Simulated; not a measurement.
Program: an electronic-structure code.

input.yaml

```yaml
crystal:
  periodic: [false, false, false]
  atoms:
    - { symbol: B, position_ang: [-0.859252, 0.778248, -0.687224] }
    - { symbol: C, position_ang: [0.109928, 0.367025, 0.412813] }
    - { symbol: B, position_ang: [0.749052, -1.013404, 0.477633] }
    - { symbol: H, position_ang: [-1.78448, 0.058983, -0.987669] }
    - { symbol: H, position_ang: [-0.706295, 1.811794, -1.296826] }
    - { symbol: H, position_ang: [0.476972, 1.145294, 1.102994] }
    - { symbol: H, position_ang: [1.943628, -1.140066, 0.619876] }
    - { symbol: H, position_ang: [0.070437, -2.007866, 0.358392] }
magnetization:
  spin_polarized: true
  initial_magnetization: 1
basis:
  gaussian: { orbitals: def2-SVP }
hamiltonian:
  xc: b3lyp
  dispersion: d4
neb:
  order_check: false
  images: 0
  f_tol: 0.05
  max_iterations: 8
  final_atoms:
    - { symbol: B, position_ang: [-0.8595482, 0.77738492, -0.68725748] }
    - { symbol: C, position_ang: [0.10939701, 0.36690357, 0.41399656] }
    - { symbol: B, position_ang: [0.74869523, -1.01375829, 0.47755202] }
    - { symbol: H, position_ang: [-0.70758799, 1.81425547, -1.29271077] }
    - { symbol: H, position_ang: [-1.78229383, 0.05641649, -0.99116057] }
    - { symbol: H, position_ang: [0.47622744, 1.14570598, 1.10414702] }
    - { symbol: H, position_ang: [1.94391531, -1.13847182, 0.62110951] }
    - { symbol: H, position_ang: [0.07118503, -2.00842832, 0.35431271] }
  initial_path:
    images:
      - { positions_ang: [[-0.859252, 0.778248, -0.687224], [0.109928, 0.367025, 0.412813], [0.749052, -1.013404, 0.477633], [-1.78448, 0.058983, -0.987669], [-0.706295, 1.811794, -1.296826], [0.476972, 1.145294, 1.102994], [1.943628, -1.140066, 0.619876], [0.070437, -2.007866, 0.358392]] }
      - { positions_ang: [[-0.86451062, 0.77715208, -0.68280381], [0.08230683, 0.34308812, 0.42093846], [0.77465609, -1.00255581, 0.45775517], [-1.83165167, 0.32797397, -0.85242958], [-0.6541049, 1.55857114, -1.4174744], [0.38705781, 1.08865959, 1.15507563], [1.9487289, -1.09424232, 0.65820268], [0.15750757, -1.99863877, 0.26072487]] }
      - { positions_ang: [[-0.86976925, 0.77605617, -0.67838362], [0.05468565, 0.31915124, 0.42906392], [0.80026019, -0.99170761, 0.43787733], [-1.87882335, 0.59696493, -0.71719017], [-0.6019148, 1.30534827, -1.53812281], [0.29714362, 1.03202519, 1.20715725], [1.9538298, -1.04841865, 0.69652936], [0.24457814, -1.98941154, 0.16305773]] }
      - { positions_ang: [[-0.87502787, 0.77496025, -0.67396343], [0.02706448, 0.29521436, 0.43718938], [0.82586428, -0.98085942, 0.4179995], [-1.92599502, 0.8659559, -0.58195075], [-0.5497247, 1.05212541, -1.65877121], [0.20722943, 0.97539078, 1.25923888], [1.9589307, -1.00259497, 0.73485604], [0.33164871, -1.9801843, 0.0653906]] }
      - { positions_ang: [[-0.8802865, 0.77386433, -0.66954324], [-0.0005567, 0.27127748, 0.44531484], [0.85146837, -0.97001123, 0.39812167], [-1.97316669, 1.13494686, -0.44671133], [-0.4975346, 0.79890255, -1.77941961], [0.11731524, 0.91875637, 1.3113205], [1.9640316, -0.95677129, 0.77318272], [0.41871927, -1.97095707, -0.03227654]] }
      - { positions_ang: [[-0.87510192, 0.77474448, -0.6739718], [0.02693173, 0.295184, 0.43748527], [0.82577509, -0.98094799, 0.41797925], [-1.65677202, 1.30477401, -0.65821119], [-0.81872441, 0.61328103, -1.58235485], [0.20704329, 0.97549377, 1.25952713], [1.95900253, -1.00219642, 0.73516442], [0.33183571, -1.98032488, 0.06437078]] }
      - { positions_ang: [[-0.86991735, 0.77562463, -0.67840036], [0.05442016, 0.31909052, 0.4296557], [0.8000818, -0.99188476, 0.43783684], [-1.34037734, 1.47460117, -0.86971105], [-1.13991422, 0.42765952, -1.38529009], [0.29677134, 1.03223117, 1.20773376], [1.95397346, -1.04762155, 0.69714612], [0.24495215, -1.9896927, 0.16101809]] }
      - { positions_ang: [[-0.86473277, 0.77650477, -0.68282892], [0.08190858, 0.34299705, 0.42182613], [0.77438852, -1.00282152, 0.45769443], [-1.02398266, 1.64442832, -1.08121091], [-1.46110402, 0.242038, -1.18822533], [0.38649939, 1.08896857, 1.15594039], [1.94894438, -1.09304668, 0.65912781], [0.15806859, -1.99906051, 0.2576654]] }
      - { positions_ang: [[-0.8595482, 0.77738492, -0.68725748], [0.10939701, 0.36690357, 0.41399656], [0.74869523, -1.01375829, 0.47755202], [-0.70758799, 1.81425547, -1.29271077], [-1.78229383, 0.05641649, -0.99116057], [0.47622744, 1.14570598, 1.10414702], [1.94391531, -1.13847182, 0.62110951], [0.07118503, -2.00842832, 0.35431271]] }
```

Launched with:

```bash
$ dft run input.yaml --threads 1 --pin off --max-ram 2048MiB --backend cpu --events-out ev --progress --plain --runs-dir out
```

Problem. What does the program answer?

Solution. The program refused the input.

```
Error: 2 input errors — fix all and re-run
  1. invalid value for `neb.images`: must be ≥ 1; got 0
  2. invalid value for `neb.initial_path`: its number of entries is 9 where neb.images is 0 — a listed band holds both endpoints and every movable image in path order, neb.images + 2 = 2 entries, and is never re-spaced: set neb.images to 7, or list 2 entries
```

Time and hardware: the B3LYP-D4/def2-SVP path search behind this (8 atoms in its input) lasted 0.01 s of wall time on one thread of Arm Neoverse V2. The host was shared, and the program was a development build.
